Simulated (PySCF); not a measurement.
# How good is the calculation?

Mapped SMILES: `[C:1](#[C:2][c:3]1[cH:4][cH:5][cH:6][cH:7][cH:8]1)[c:9]1[cH:10][cH:11][cH:12][cH:13][cH:14]1`. Each H is labelled by its parent atom.

Published estimates (parent shift plus substituent increments) and measurements: δ 1H H(C4)/H(C8)/H(C10)/H(C14) 7.54; H(C5)/H(C7)/H(C11)/H(C13) 7.30; H(C6)/H(C12) 7.27 ppm (estimated from measurements, as parent shift plus tabulated substituent increment; solution, not stated per compound (mostly CDCl3 or CCl4); Pretsch, Buehlmann, Badertscher, Structure Determination of Organic Compounds, 4th ed. (2009)).

[PySCF 2.14.0 with density-fitted response routines: shieldings: GIAO B3LYP/pcSseg-1; PBE0-D3(BJ)/def2-SVP structure; no relativistic terms; isolated molecule; a single conformation; averaged over atoms made equivalent by symmetry, fast rotation or ring inversion]

Q: Set the calculated values beside the experiment.

A: 
Reference values: estimated from measurements, as parent shift plus tabulated substituent increment (solution, not stated per compound (mostly CDCl3 or CCl4); Pretsch, Buehlmann, Badertscher, Structure Determination of Organic Compounds, 4th ed. (2009)).
```json
{"atoms": "H(C4)/H(C8)/H(C10)/H(C14)", "quantity": "δ 1H", "reference": "7.54", "computed": "7.53"}
{"atoms": "H(C5)/H(C7)/H(C11)/H(C13)", "quantity": "δ 1H", "reference": "7.30", "computed": "7.32"}
{"atoms": "H(C6)/H(C12)", "quantity": "δ 1H", "reference": "7.27", "computed": "7.25"}
```

Computed shifts are σ(ref) − σ with the named reference compound (TMS for H and C) calculated as an isolated molecule at the same level.

Q: How far are the unscaled 1H shifts from the references?

A: Mean signed difference -0.00 ppm, mean absolute 0.02 ppm over 3 comparisons; the largest is +0.02 ppm at H(C5)/H(C7)/H(C11)/H(C13) (hydrogen on an aromatic CH).

Time and hardware: the B3LYP/pcSseg-1 NMR shielding run behind this (24 atoms in its input) took 61 s (wall time) on 2 threads of Intel Xeon Platinum 8259CL, with a peak memory of 2.1 GiB. The host was shared with other jobs.
